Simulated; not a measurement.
Cubic perovskite KNbO3 (cubic high-temperature phase): PBE at its full settings (plane-wave cutoff 520 eV, 8×8×8 k mesh, Fermi–Dirac smearing 0.01 eV, no spin polarisation, scalar-relativistic PAW data made under PBE) and at cheaper ones, in a cell of 5 atoms with Γ-centred meshes.

```csv
level and setting,lattice parameter a (Å),bulk modulus B0 (GPa)
PBE,4.026,176
PBE (Γ point alone),4.488,61.5
PBE (2×2×2 k mesh),4.039,173
PBE (4×4×4 k mesh),4.027,176
PBE (6×6×6 k mesh),4.026,176
PBE (Fermi-Dirac smearing of 0.3 eV),4.028,174
```

Largest shifts from the full settings: lattice constant a +11.5 % (PBE (Γ point alone)); bulk modulus -65 % (PBE (Γ point alone)).

Caveats: the relaxation could not lower the start's symmetry, so the cell can be a saddle point above a distorted one (PBE, PBE (Γ point alone), PBE (2×2×2 k mesh), PBE (4×4×4 k mesh), PBE (6×6×6 k mesh), PBE (Fermi-Dirac smearing of 0.3 eV)). The program's density-functional and Hartree–Fock values are scalar-relativistic unless marked +SOC, with PAW data made under PBE.

Run with cheap settings on purpose, which may leave them unconverged: PBE (2×2×2 k mesh), PBE (4×4×4 k mesh), PBE (6×6×6 k mesh), PBE (Fermi-Dirac smearing of 0.3 eV), PBE (Γ point alone).

The program is a quantum-chemistry and plane-wave code.
